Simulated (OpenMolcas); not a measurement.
# PNH4 (SMILES N=[PH3]) at HF/STO-3G

Wanted: the energy of PNH4. 

Program for the calculation: OpenMolcas 26.06.

**1. The molecule**

PNH4 has 6 atoms, charge 0, and is taken as a singlet. SMILES: `N=[PH3]`. The P2–H5 distance was set to 2.100 Å, away from the relaxed value. At this shape the atoms don't form one bonded unit as the SMILES string has it.

Bond lengths: N1–P2 1.541 Å, N1–H3 1.008 Å, P2–H4 1.400 Å, P2–H6 1.376 Å. Angles: N1–P2–H4 122.7°, N1–P2–H6 107.3°, P2–N1–H3 115.5°, H4–P2–H6 101.3°.

**2. The energy at HF/STO-3G**

Contents of coord.xyz:

```xyz
6

N      0.303421    -1.065504     1.386496
P     -0.467799    -0.127844     0.436856
H      0.724231    -1.872164     0.952146
H     -1.610709    -0.532464    -0.262874
H      0.465280     0.930830    -1.118320
H     -0.969579     0.902676     1.197676
```

Contents of step1.input:

```
&gateway
 baslib = $CurrDir
 coord = coord.xyz
 basis = STO-3G
 group = NoSym

&seward

&scf
 prorbitals = 1 1
```

The basis set STO-3G is read from a file made from the Basis Set Exchange's data (not shown).

On the command line:

```bash
$ export MOLCAS_MEM=1860
$ pymolcas step1.input > step1.log
```

Standard output:

```text
--- Start Module: gateway ---

                                              &GATEWAY

                       available to each process: 1.9 GB of memory, 1 thread

 Basis Set     1 Label: N.STO-3G
 Basis set is read from library:.
 basistype.tbl is not found

 Basis Set     2 Label: P.STO-3G
 Basis set is read from library:.
 basistype.tbl is not found

 Basis Set     3 Label: H.STO-3G
 Basis set is read from library:.
 basistype.tbl is not found

++    Symmetry information:
      ---------------------

                    Character Table for C1

                             E
                    a        1  x, y, xy, Rz, z, xz, Ry, yz, Rx, I
--

++    Basis set information:
      ----------------------

      Basis set label: N.STO-3G.........

      Electronic valence basis set:
      ------------------
      Associated Effective Charge   7.000000 au
      Associated Actual Charge      7.000000 au
      Nuclear Model: Point charge

      Shell  nPrim  nBasis  Cartesian Spherical Contaminant
         s       6       2        X
         p       3       1        X

      Basis set label: P.STO-3G.........

      Electronic valence basis set:
      ------------------
      Associated Effective Charge  15.000000 au
      Associated Actual Charge     15.000000 au
      Nuclear Model: Point charge

      Shell  nPrim  nBasis  Cartesian Spherical Contaminant
         s       9       3        X
         p       6       2        X

      Basis set label: H.STO-3G.........

      Electronic valence basis set:
      ------------------
      Associated Effective Charge   1.000000 au
      Associated Actual Charge      1.000000 au
      Nuclear Model: Point charge

      Shell  nPrim  nBasis  Cartesian Spherical Contaminant
         s       3       1        X
--

++    Molecular structure info:
      -------------------------

                    ************************************************
                    **** Cartesian Coordinates / bohr, angstrom ****
                    ************************************************

     Center  Label                x              y              z                     x              y              z
        1      N1               0.573383      -2.013511       2.620098              0.303421      -1.065504       1.386496
        2      P2              -0.884012      -0.241590       0.825538             -0.467799      -0.127844       0.436856
        3      H3               1.368598      -3.537877       1.799295              0.724231      -1.872164       0.952146
        4      H4              -3.043799      -1.006211      -0.496760             -1.610709      -0.532464      -0.262874
        5      H5               0.879252       1.759014      -2.113319              0.465280       0.930830      -1.118320
        6      H6              -1.832239       1.705810       2.263280             -0.969579       0.902676       1.197676

                    ***************************************
                    *    InterNuclear Distances / bohr    *
                    ***************************************

               1 N1            2 P2            3 H3            4 H4            5 H5            6 H6
    1 N1       0.000000
    2 P2       2.912756        0.000000
    3 H3       1.905198        4.109497        0.000000
    4 H4       4.879903        2.645335        5.581259        0.000000
    5 H5       6.060588        3.968425        6.603413        5.064589        0.000000
    6 H6       4.443837        2.599731        6.160917        4.054720        5.148750        0.000000

                    *******************************************
                    *    InterNuclear Distances / angstrom    *
                    *******************************************

               1 N1            2 P2            3 H3            4 H4            5 H5            6 H6
    1 N1       0.000000
    2 P2       1.541364        0.000000
    3 H3       1.008187        2.174652        0.000000
    4 H4       2.582334        1.399851        2.953475        0.000000
    5 H5       3.207125        2.100000        3.494376        2.680065        0.000000
    6 H6       2.351577        1.375719        3.260217        2.145666        2.724601        0.000000

                    **************************************
                    *    Valence Bond Angles / degree    *
                    **************************************
                          Atom centers                 Phi
                      2 P2       1 N1       3 H3       115.48
                      1 N1       2 P2       4 H4       122.73
                      1 N1       2 P2       6 H6       107.31
                      4 H4       2 P2       6 H6       101.25

           ***************************************************************
           *              Valence Dihedral Angles / degree               *
           ***************************************************************
                    Atom centers                       Phi1     Phi2     Theta
           3 H3       1 N1       2 P2       4 H4        115.48   122.73    63.54
           3 H3       1 N1       2 P2       6 H6        115.48   107.31   179.85
--

            Nuclear Potential Energy             63.88849570 au

--- Stop Module: gateway /rc=_RC_ALL_IS_WELL_ ---

--- Start Module: seward ---

                                              &SEWARD

                       available to each process: 1.9 GB of memory, 1 thread

               SEWARD will generate:
                  Multipole Moment integrals up to order  2
                  Kinetic Energy integrals
                  Nuclear Attraction integrals (point charge)
                  One-Electron Hamiltonian integrals
                  Velocity integrals
                  Orbital angular momentum around ( -0.4489  -0.7502   1.3003 )
                  Velocity quadrupole around ( -0.4489  -0.7502   1.3003 )
                  Two-Electron Repulsion integrals

                   Integrals are discarded if absolute value <: 1.00E-14
                   Integral cutoff threshold is set to       <: 1.00E-16

            Nuclear Potential Energy             63.88849570 au

      Basis set specifications :
      Symmetry species         a
      Basis functions           18

--- Stop Module: seward /rc=_RC_ALL_IS_WELL_ ---

--- Start Module: scf ---

                                                &SCF

                       available to each process: 1.9 GB of memory, 1 thread

++    Input section:
      --------------

      Header of the integral files:

      Cartesian coordinates in angstrom:
      -----------------------------------------------------
      No.  Label        X            Y            Z
      -----------------------------------------------------
       1   N1         0.30342100  -1.06550400   1.38649600
       2   P2        -0.46779900  -0.12784400   0.43685600
       3   H3         0.72423100  -1.87216400   0.95214600
       4   H4        -1.61070900  -0.53246400  -0.26287400
       5   H5         0.46528000   0.93083000  -1.11832000
       6   H6        -0.96957900   0.90267600   1.19767600
      -----------------------------------------------------
      Nuclear repulsion energy =   63.88849570
--

++    Orbital specifications:
      -----------------------

      Symmetry species               1
                                     a
      Frozen orbitals                0
      Occupied orbitals             13
      Secondary orbitals             5
      Deleted orbitals               0
      Total number of orbitals      18
      Number of basis functions     18
--

      Molecular charge                           0.000

++    Optimization specifications:
      ----------------------------

      SCF Algorithm: Conventional
      Minimized density differences are used
      Number of density matrices in core                 5
      Maximum number of NDDO SCF iterations            400
      Maximum number of HF SCF iterations              400
      Threshold for SCF energy change             1.00E-09
      Threshold for density matrix                1.00E-04
      Threshold for Fock matrix                   1.50E-04
      Threshold for linear dependence             1.00E-09
      Threshold at which DIIS is turned on        1.50E-01
      Maximum depth in the DIIS procedure                5
      Maximum depth in the BFGS Hessian update          30
      Threshold at which QNR/C2DIIS is turned on  7.50E-02
      Threshold for Norm(delta) (QNR/C2DIIS)      1.00E-03
      All orbitals punched on: SCFORB
--

      Input vectors read from INPORB
      Orbital file label: *Guess orbitals

++ Convergence information
                                   SCF        iterations: Energy and convergence statistics

Iter     Tot. SCF        One-elec.       Two-elec.     Energy      Max Dij or  Max Fij      DNorm      TNorm      AccCon     Time
         Energy          Energy          Energy        Change      Delta Norm                                                in Sec.
   1  -392.307694605  -668.309749237   212.113558928   0.00E+00    4.37E-01*   3.12E-01*    7.44E+00   7.30E+01   None         0.
   2  -392.600509955  -670.405807397   213.916801738  -2.93E-01*   3.14E-01*   1.02E-01*    2.71E+00   7.36E+01   EDIIS        0.
   3  -392.653914781  -671.438725967   214.896315482  -5.34E-02*   1.81E-01*   5.50E-02*    9.39E-01   7.36E+01   EDIIS        0.
   4  -392.680988218  -670.352389680   213.782905758  -2.71E-02*   1.27E-01*   2.63E-02*    3.01E-01   7.35E+01   EDIIS        0.
   5  -392.683447013  -670.931461059   214.359518343  -2.46E-03*   8.64E-03*   9.68E-03*    7.85E-02   7.35E+01   c2DIIS       0.
   6  -392.685368378  -670.693749079   214.119884997  -1.92E-03*   4.05E-03*   1.88E-03*    1.17E-02   7.35E+01   QNRc2DIIS    0.
   7  -392.685407872  -670.694128304   214.120224729  -3.95E-05*   5.16E-03*   9.18E-04*    3.51E-03   7.35E+01   QNRc2DIIS    0.
   8  -392.685425208  -670.696683842   214.122762931  -1.73E-05*   5.66E-04    2.37E-04*    2.74E-03   7.35E+01   QNRc2DIIS    0.
   9  -392.685425721  -670.695122693   214.121201269  -5.13E-07*   6.78E-04    1.19E-04     3.40E-04   7.35E+01   QNRc2DIIS    0.
  10  -392.685425990  -670.695805864   214.121884170  -2.70E-07*   5.82E-05    1.06E-05     1.26E-04   7.35E+01   QNRc2DIIS    0.
  11  -392.685425994  -670.695586333   214.121664636  -3.57E-09*   1.36E-05    3.01E-06     6.44E-05   7.35E+01   QNRc2DIIS    0.
  12  -392.685425994  -670.695695754   214.121774057  -1.99E-10    2.03E-06    7.79E-07     4.72E-05   7.35E+01   QNRc2DIIS    0.

       Convergence after  12 Iterations
--

 *****************************************************************************************************************************
 *                                             SCF/KS-DFT Program, Final results                                             *
 *                                                       Final Results                                                       *
 *****************************************************************************************************************************

::    Total SCF energy                               -392.6854259943
      One-electron energy                            -670.6956957543
      Two-electron energy                             214.1217740565
      Nuclear repulsion energy                         63.8884957035
      Kinetic energy (interpolated)                   388.2182804494
      Virial theorem                                    1.0115067882
      Total spin, S(S+1)                                0.0000000000
      Total spin, S                                     0.0000000000
      Max non-diagonal density matrix element           0.0000017655
      Max non-diagonal Fock matrix element              0.0000001180

      All orbitals with orbital energies smaller than  E(LUMO)+0.5 are printed

++    Molecular orbitals:
      -------------------

      Title: SCF orbitals

      Molecular orbitals for symmetry species 1: a

          Orbital            1         2         3         4         5         6         7         8         9        10
          Energy          -79.1150  -15.1611   -7.4085   -5.2369   -5.2352   -5.2339   -1.0642   -0.7905   -0.5723   -0.4996
          Occ. No.          2.0000    2.0000    2.0000    2.0000    2.0000    2.0000    2.0000    2.0000    2.0000    2.0000

          Orbital           11        12        13        14        15        16        17
          Energy           -0.4259   -0.2857   -0.1975    0.1979    0.4547    0.4860    0.6239
          Occ. No.          2.0000    2.0000    2.0000    0.0000    0.0000    0.0000    0.0000

--

++    Molecular charges:
      ------------------

      Mulliken charges per centre and basis function type
      ---------------------------------------------------

                N1      P2      H3      H4      H5      H6
      1s       3.7076  5.3993  0.8820  1.0800  1.1664  1.0552
      2px      1.4640  2.9790  0.0000  0.0000  0.0000  0.0000
      2pz      1.2947  2.8946  0.0000  0.0000  0.0000  0.0000
      2py      1.1655  2.9117  0.0000  0.0000  0.0000  0.0000
      Total    7.6318 14.1846  0.8820  1.0800  1.1664  1.0552

      N-E     -0.6318  0.8154  0.1180 -0.0800 -0.1664 -0.0552

      Total electronic charge=   26.000000

      Total            charge=   -0.000000
--

++    Molecular properties:
      ---------------------

      Charge (e):
                      =   -0.0000
      Dipole Moment (debye):
      Origin of the operator (angstrom)=   -0.2376   -0.3970    0.6881
                   X= -2.0530E+00               Y=  4.1093E-01               Z= -1.7238E+00           Total=  2.7120E+00
      Quadrupole Moment (debye*angstrom):
      Origin of the operator (angstrom)=   -0.2376   -0.3970    0.6881
                  XX= -1.9175E+01              XY= -9.1877E-01              XZ= -7.8700E-01              YY= -1.8678E+01
                  YZ=  2.8778E+00              ZZ= -2.2888E+01
      In traceless form (debye*angstrom)
                  XX=  1.6078E+00              XY= -1.3782E+00              XZ= -1.1805E+00              YY=  2.3534E+00
                  YZ=  4.3167E+00              ZZ= -3.9612E+00
--

--- Stop Module: scf /rc=_RC_ALL_IS_WELL_ ---

.##################.
.# Happy landing! #.
.##################.

    Timing: Wall=1.37 User=1.03 System=0.33
```

It took 1.6 s on 1 thread of Arm Neoverse V1, shared host; peak memory 0.37 GiB.

**3. What came out**

At HF/STO-3G:

```
     quantity          value
 total energy  -392.68543 Eh
dipole moment         2.71 D
  HOMO energy       -5.37 eV
  LUMO energy        5.38 eV
HOMO–LUMO gap       10.76 eV
```

**Reading.** Mulliken charges run from -0.63 on N1 to +0.82 on P2; they depend strongly on the basis.
